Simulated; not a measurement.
What a trial cell of HfSn2 relaxes into

Computed with DFT PBE, scalar-relativistic, plane waves, PAW. Cutoff 420 eV, Γ-centred k mesh, Gaussian smearing, no spin polarisation in the final step.

A relaxed cell is given with its space group left out.

```yaml
crystal:
  lattice:
    - [2.10765, 1.21685, 5.04265]
    - [-2.10765, 1.21685, 5.04265]
    - [0.00000, -2.43370, 5.04265]
  atoms:
    - { symbol: Hf, position: [0.00000, 0.00000, 0.00000] }
    - { symbol: Sn, position: [0.77764, 0.77764, 0.77764] }
    - { symbol: Sn, position: [0.22236, 0.22236, 0.22236] }
```

The zero of energy is the elements' standard structures at the same level; no fitted shifts are applied.

Q: What space group does it have?

A: R-3m (No. 166). Conventional cell: a = 4.215 Å, c = 15.128 Å. Hf has 6 Sn at 2.96 Å and 2 Sn at 3.36 Å; Sn is coordinated by 3 Hf at 2.96 Å, 3 Sn at 2.96 Å and 1 Hf at 3.36 Å.

Q: How far does it lie from the elements in energy?

A: 0.03 eV/atom.

Q: Is it a metal?

A: Yes, bands cross the Fermi level on the 12×12×12 mesh.

The final run used a 12×12×12 mesh on its 3-atom cell and 0.10 eV smearing. For metals, differences of a few meV/atom aren't resolved. Spin–orbit coupling is left out. The cell came from a trial start, so HfSn2 may not exist in this structure.

Cost: 3 runs of about 2.3 core-minutes in all, on Arm Neoverse V2 (shared hosts).